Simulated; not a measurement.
# One shape, several levels: MgCl2 (SMILES [Cl][Mg][Cl])

Wanted: a comparison of 6 runs (HF/STO-3G, UHF/STO-3G, B3LYP/STO-3G, BLYP/STO-3G, UMP2/STO-3G, CCSD(T)/STO-3G) of MgCl2. 

Program for the calculation: unnamed code.

41 further runs of the same task are left out: 12 that didn't finish, 29 set aside as unsound or not needed.

**1. The molecule**

The species is MgCl2 (3 atoms), meant as a singlet with charge 0. SMILES: `[Cl][Mg][Cl]`. The Cl3–Mg1 distance was set to 3.179 Å, away from the relaxed value.

Bond lengths: Mg1–Cl2 2.121 Å.

**2. The energy at HF/STO-3G (run 1)**

job.yaml

```yaml
crystal:
  periodic: [false, false, false]
  atoms:
    - {symbol: Mg, position_ang: [-0.029219, -0.022099, 1.058570]}
    - {symbol: Cl, position_ang: [-0.027219, -0.031449, 3.179230]}
    - {symbol: Cl, position_ang: [0.022170, 0.023290, -2.119290]}
basis:
  gaussian:
    orbitals: STO-3G
hamiltonian:
  xc: hf
accuracy: high
```

Launch:

```console
dft run job.yaml --threads 1 --pin off --max-ram 2610MiB --events-out events.jsonl --progress --plain --runs-dir runs
```

What it wrote:

```text
Warning: RAYON_NUM_THREADS=1 ignored (pool sized by the plan → 1); use --threads N
Functional definition: HF
  name "HF"
  exchange = exact_x
  correlation = 0
443 factors; integrals over basis functions are off by at most 4.5e-8 eV
mean field evaluation 1: about -30103.4553 eV, gradient 1.8e1 eV
mean field evaluation 2: about -30103.5157 eV, gradient 1.8e1 eV
mean field evaluation 4: about -30105.2744 eV, gradient 8.1e-1 eV
mean field evaluation 8: about -30105.2922 eV, gradient 1.2e-1 eV
mean field evaluation 16: about -30105.2924 eV, gradient 6.6e-9 eV
mean field -30105.29235858 eV, -1106.3490880777 hartree, gradient 6.6e-9 eV, S^2 0.000000; 0 other end points of the search recorded, 0 dependent functions left out
reference -30105.29235858 eV, -1106.3490880777 hartree; 23, 23 occupied and 4, 4 virtual orbitals, 443 factors
Total energy: -30105.29235858 eV, -1106.3490880777 hartree
```

It took 0.18 s on 1 thread of Arm Neoverse V1, shared host.

**3. The energy at UHF/STO-3G (run 2)**

run.yaml

```yaml
basis:
  gaussian:
    orbitals: STO-3G
crystal:
  periodic: [false, false, false]
  atoms:
    - symbol: Mg
      position_ang: [-0.029219, -0.022099, 1.058570]
    - symbol: Cl
      position_ang: [-0.027219, -0.031449, 3.179230]
    - symbol: Cl
      position_ang: [0.022170, 0.023290, -2.119290]
magnetization:
  spin_polarized: true
hamiltonian:
  xc: hf
accuracy: high
```

Launch:

```console
dft run run.yaml --threads 1 --pin off --max-ram 2610MiB --events-out events.jsonl --progress --plain --runs-dir runs
```

What it wrote:

```text
Warning: RAYON_NUM_THREADS=1 ignored (pool sized by the plan → 1); use --threads N
Functional definition: HF
  name "HF"
  exchange = exact_x
  correlation = 0
443 factors; integrals over basis functions are off by at most 4.5e-8 eV
mean field evaluation 1: about -30103.5732 eV, gradient 1.3e1 eV
mean field evaluation 2: about -30103.5840 eV, gradient 1.3e1 eV
mean field evaluation 4: about -30105.2867 eV, gradient 5.9e-1 eV
mean field evaluation 8: about -30105.2924 eV, gradient 2.0e-4 eV
mean field evaluation 16: about -30105.1461 eV, gradient 1.1e0 eV
mean field -30105.29235858 eV, -1106.3490880777 hartree, gradient 4.4e-9 eV, S^2 0.000000; 0 other end points of the search recorded, 0 dependent functions left out
reference -30105.29235858 eV, -1106.3490880777 hartree; 23, 23 occupied and 4, 4 virtual orbitals, 443 factors
Total energy: -30105.29235858 eV, -1106.3490880777 hartree
```

It took 0.24 s on 1 thread of Arm Neoverse V1, shared host.

Run 3 isn't shown in full; the table further down has it.

**4. A single-point energy at BLYP/STO-3G (run 4)**

run.yaml, as its differences from that of step 3:

```diff
@@ -1,4 +1 @@
-basis:
-  gaussian:
-    orbitals: STO-3G
 crystal:
@@ -12,6 +9,9 @@
       position_ang: [0.022170, 0.023290, -2.119290]
+basis:
+  gaussian:
+    orbitals: STO-3G
 magnetization:
-  spin_polarized: true
+  spin_polarized: false
 hamiltonian:
-  xc: hf
+  xc: {name: BLYP}
 accuracy: high
```

Launch:

```console
dft run run.yaml --threads 1 --pin off --max-ram 2610MiB --events-out events.jsonl --progress --plain --runs-dir runs
```

What it wrote:

```text
Warning: RAYON_NUM_THREADS=1 ignored (pool sized by the plan → 1); use --threads N
Functional definition: BLYP
  name "BLYP"
  parameter beta = 0.0042
  parameter a = 0.04918
  parameter b = 0.132
  parameter c = 0.2533
  parameter d = 0.349
  exchange = b88_x(beta = beta)
  correlation = lyp_c(a = a, b = b, c = c, d = d)
443 factors; integrals over basis functions are off by at most 4.5e-8 eV
mean field evaluation 1: about -30142.2722 eV, gradient 2.8e1 eV
mean field evaluation 2: about -29905.2086 eV, gradient 1.5e2 eV
mean field evaluation 4: about -30141.0592 eV, gradient 2.8e1 eV
mean field evaluation 8: about -30147.1465 eV, gradient 3.8e-1 eV
mean field evaluation 16: about -30147.1324 eV, gradient 1.4e-5 eV
mean field -30147.13240272 eV, -1107.8866813397 hartree, gradient 9.8e-8 eV, S^2 0.000000; 0 other end points of the search recorded, 0 dependent functions left out
reference -30147.13244303 eV, -1107.8866828211 hartree; 23, 23 occupied and 4, 4 virtual orbitals, 443 factors
Total energy: -30147.13244303 eV, -1107.8866828211 hartree
```

Wall time 1.3 s (1 thread of Arm Neoverse V1, shared host); peak memory 0.1 GiB.

Run 5 isn't shown in full; the table further down has it.

**5. A single-point energy at CCSD(T)/STO-3G (run 6)**

input.yaml

```yaml
crystal:
  periodic: [false, false, false]
  atoms:
    - symbol: Mg
      position_ang: [-0.029219, -0.022099, 1.058570]
    - symbol: Cl
      position_ang: [-0.027219, -0.031449, 3.179230]
    - symbol: Cl
      position_ang: [0.022170, 0.023290, -2.119290]
basis:
  gaussian:
    orbitals: STO-3G
total_charge: 0
magnetization:
  spin_polarized: false
  initial_magnetization: 0
correlation:
  method: ccsd_t
  frozen_orbitals: {Cl: 5, Mg: 1}
accuracy: high
scf:
  omitted_lower_state_checks: [cluster_reference, increment]
```

Launch:

```console
dft run input.yaml --threads 1 --pin off --max-ram 2610MiB --events-out events.jsonl --progress --plain --runs-dir runs
```

What it wrote:

```text
Warning: RAYON_NUM_THREADS=1 ignored (pool sized by the plan → 1); use --threads N
[... 12 lines left out ...]
11 core orbitals not correlated: weight in the atoms' cores, before any rotation towards them, 1.000 or more for the frozen orbitals, at most 0.000 for the correlated occupied ones
[... 26 lines left out ...]
Total energy: -30106.42222751 eV, -1106.3906099950 hartree
Checks for a lower state left out: cluster_reference, increment
```

Run time: 0.34 s. Hardware: 1 thread of Arm Neoverse V1, shared host.

**6. Overview of the runs**

| run | level | frozen core orbitals | energy (Eh) | wall time |
| --- | --- | --- | --- | --- |
| 1 | HF/STO-3G | – | -1106.349088 | 0.18 s |
| 2 | UHF/STO-3G | – | -1106.349088 | 0.24 s |
| 3 | B3LYP/STO-3G | – | -1108.005624 | 1.6 s |
| 4 | BLYP/STO-3G | – | -1107.886683 | 1.3 s |
| 5 | UMP2/STO-3G | 11 | -1106.383602 | 0.28 s |
| 6 | CCSD(T)/STO-3G | 11 | -1106.390610 | 0.34 s |

**7. Results**

| quantity | value |
| --- | --- |
| run 6: total energy | -1106.39061 Eh |
| run 6: correlation energy (11 core orbitals frozen) | -41.5 mEh |
| run 6: (T) correction | -1.89 mEh |
| run 6: T1 diagnostic | 0.022 |

In words: Below the UHF energy at the same shape and in the same basis (STO-3G): UMP2 -34.5 mEh; CCSD(T) -41.5 mEh. Totals of different functionals can't be ranked against each other. In runs 1, 2, 3, 4, 5, 6 the basis is minimal, so the values are rough. All runs together took 3.9 s, the longest 1.6 s.
